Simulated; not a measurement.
A rate constant, worked out

An elementary step of C2H5NS, singlet (C₂H₅NS (CC(=N)S) → C₂H₅NS (C=C(N)S); H–C broken or loosened, H–N formed or tightened). The start structure is the reactant molecule, and the electronic barrier above it is 2.877 eV by CCSD(T) at an estimated basis limit (MP2 extrapolated from triple and quadruple zeta, plus CCSD(T) − MP2 in triple zeta). Basis: def2-TZVPP and def2-QZVPP; cores frozen in the correlated methods. Extrapolation: Hartree–Fock as exp(−7.88 √X), correlation as X^−2.97. Harmonic wavenumbers at PBE0-D4/def2-TZVP, in cm⁻¹:

Start: 175, 201, 334, 426, 499, 644, 878, 884, 1008, 1066, 1080, 1294, 1393, 1464, 1470, 1724, 2717, 3057, 3125, 3168, 3489.

Saddle: 1945i, 313, 331, 455, 503, 546, 756, 815, 844, 941, 1066, 1085, 1210, 1360, 1460, 1529, 1944, 2726, 3113, 3191, 3430.

Task: Work out the transition-state-theory rate constant at 700 K from these numbers alone (harmonic vibrations; rotation, path degeneracy and anharmonicity left out), and the Wigner tunnelling factor. Use 1 cm⁻¹ = 1.2398 × 10⁻⁴ eV and k_B = 8.617 × 10⁻⁵ eV/K.

Result: Zero-point energies, half the sums: start 30096/2 cm⁻¹ = 1.8657 eV; saddle, real modes only, 27618/2 cm⁻¹ = 1.7121 eV.
Barrier with zero-point energy: 2.877 + 1.7121 − 1.8657 = 2.7234 eV.
k_BT = 0.06032 eV, so the barrier is 45.15 k_BT.
Vibrational partition functions from the zero-point level, ln q = −Σ ln(1 − exp(−hν/k_BT)): start 5.269, saddle 4.082.
k = (k_BT/h) exp(ln q‡ − ln q) exp(−E0/k_BT), with log₁₀(k_BT/h in s⁻¹) = 13.16: log₁₀ k = 13.16 + (-1.187 − 45.15)/2.3026 = -6.96, so k ≈ 1 × 10^(-7) s⁻¹.
Wigner factor: 1 + (hν‡/k_BT)²/24 = 1 + (4.00)²/24 = 1.67, too large for this simple formula to be trusted. A change of 1 kcal/mol (0.043 eV) in the barrier would change k by a factor of 2.1 at this temperature.

No T1 diagnostic of these runs exceeds 0.017.

For scale, one of the runs: CCSD(T)/def2-TZVPP, 205 basis functions, launched by `dft run in.yaml --threads 4 --pin off --events-out ev --progress --plain --max-ram 9574MiB`. Hardware: 4 CPU threads of an Arm Neoverse V1, shared host. Wall time 53 s; peak host memory 2.6 GiB.
